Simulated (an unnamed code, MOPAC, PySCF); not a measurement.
Pair of molecules: C2H4 (SMILES C=C) (first 6 atoms) with C2H2 (SMILES C#C); geometry from B3LYP-D3(BJ)/def2-TZVP, rigid monomers moved along the line of their centres of mass till C2···H9 is 3.19 Å.
(charge 0, multiplicity 1):
| atom | x (Å) | y (Å) | z (Å) |
|---|---|---|---|
| C | -0.3878 | -0.5642 | -0.4190 |
| C | 0.3435 | 0.5412 | -0.4330 |
| H | 0.0664 | -1.5477 | -0.4226 |
| H | -1.4705 | -0.5308 | -0.4056 |
| H | -0.1107 | 1.5247 | -0.4318 |
| H | 1.4262 | 0.5077 | -0.4487 |
| C | 0.0309 | 0.0153 | 3.7594 |
| C | 0.0462 | 0.0236 | 4.9568 |
| H | 0.0183 | 0.0066 | 2.6941 |
| H | 0.0588 | 0.0323 | 6.0192 |

Counterpoise-corrected where a basis set is named; no monomer relaxation. Rows marked so take none.

Cores are frozen in the correlated methods. CBS(a, b) extrapolates the correlation energy as X⁻³ and adds the Hartree–Fock energy of set b. Rows in 6-31G* carry no dispersion term and start afresh at each structure (6-31G* with six Cartesian d functions). MP2/6-31G* freezes PySCF's default core. The state that PM3 reach isn't checked.

Run with the unnamed code with Gaussian orbitals; MOPAC for PM3 (differences of heats of formation); PySCF for 6-31G* rows, the dispersion terms.

```csv
level,interaction energy (kcal/mol)
PM3,-0.39
HF/aug-cc-pVTZ,-0.71
r2SCAN/def2-TZVPPD,-0.98
PBE0-D3(BJ)/def2-TZVPPD,-1.49
wB97X-V/def2-TZVPPD,-1.27
MP2/6-31G* (no counterpoise),(withheld)
SCS-MP2/aug-cc-pVDZ,-1.03
CCSD/aug-cc-pVDZ,-1.03
"MP2/CBS(aug-cc-pVDZ, aug-cc-pVTZ) + ΔCCSD(T)/aug-cc-pVDZ",-1.24
```

### Question
Complete the blanks.

### Answer

- MP2/6-31G* (no counterpoise), interaction energy (kcal/mol): -1.80
